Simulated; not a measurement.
Input file:

```yaml
crystal:
  periodic: [false, false, false]
  atoms:
    - {symbol: C, position_ang: [0.000000, 0.000000, 0.218073]}
    - {symbol: Na, position_ang: [0.000000, 0.000000, -1.972147]}
    - {symbol: H, position_ang: [0.000000, 0.000000, 1.754073]}
basis:
  gaussian: {orbitals: cc-pVDZ}
magnetization: {spin_polarized: false, initial_magnetization: 2}
correlation: {method: bccd_t, electrons: outside_noble_gas}
```

```sh
$ dft run in.yaml --threads 1 --pin off --events-out ev --progress --plain --max-ram 2393MiB
```

Problem. Roughly how long does this take on 1 thread of Arm Neoverse V2, shared host, and how much host memory?

Solution. 0.72 s wall and 0.1 GiB.

```
346 factors; integrals over basis functions are off by at most 8.6e-4 eV
mean field evaluation 1: about -5445.2829 eV, gradient 1.0e1 eV
mean field evaluation 2: about -5445.2963 eV, gradient 1.0e1 eV
mean field evaluation 4: about -5445.5045 eV, gradient 7.0e0 eV
mean field evaluation 8: about -5445.7416 eV, gradient 9.6e-1 eV
mean field evaluation 16: about -5445.4340 eV, gradient 4.9e0 eV
mean field evaluation 32: about -5443.7169 eV, gradient 1.1e-3 eV
mean field evaluation 64: about -5442.1027 eV, gradient 2.6e-3 eV
mean field evaluation 96: about -5441.9653 eV, gradient 7.9e-3 eV
mean field -5445.75365973 eV, -200.1277557306 hartree, gradient 5.2e-6 eV, S^2 2.000000; 1 other end points of the search recorded, 0 dependent functions left out
determinant -5445.75365973 eV, -200.1277557306 hartree, with singles and doubles -5449.36297139 eV, -200.2603954877 hartree
determinant -5443.71689888 eV, -200.0529061500 hartree, with singles and doubles -5447.07784121 eV, -200.1764185025 hartree
6 core orbitals not correlated: weight in the atoms' cores, before any rotation towards them, 1.000 or more for the frozen orbitals, at most 0.000 for the correlated occupied ones
reference -5445.75365973 eV, -200.1277557306 hartree; 4, 2 occupied and 27, 29 virtual orbitals, 346 factors
second order -2.85867890 eV of doubles, -0.09538985 eV of singles
cycle   1  -3.61249830 eV  change   -8.7e-2 eV  update   2.4e-2
cycle   2  -3.61857413 eV  change   -6.1e-3 eV  update   7.9e-3
cycle   3  -3.62093150 eV  change   -2.4e-3 eV  update   5.4e-3
cycle   4  -3.62081466 eV  change    1.2e-4 eV  update   2.1e-3
cycle   5  -3.62050018 eV  change    3.1e-4 eV  update   9.8e-4
cycle   6  -3.62039422 eV  change    1.1e-4 eV  update   5.4e-4
cycle   7  -3.62032394 eV  change    7.0e-5 eV  update   2.8e-4
cycle   8  -3.62030206 eV  change    2.2e-5 eV  update   1.2e-4
cycle   9  -3.62028048 eV  change    2.2e-5 eV  update   5.2e-5
cycle  10  -3.62026119 eV  change    1.9e-5 eV  update   2.4e-5
cycle  11  -3.62025188 eV  change    9.3e-6 eV  update   1.3e-5
cycle  12  -3.62024698 eV  change    4.9e-6 eV  update   7.2e-6
perturbative correction -0.10617467 eV, -0.0039018472 hartree
Total energy: -5449.48008138 eV, -200.2646992003 hartree
```

For the same geometry and basis full CI lies 32.0 meV lower.
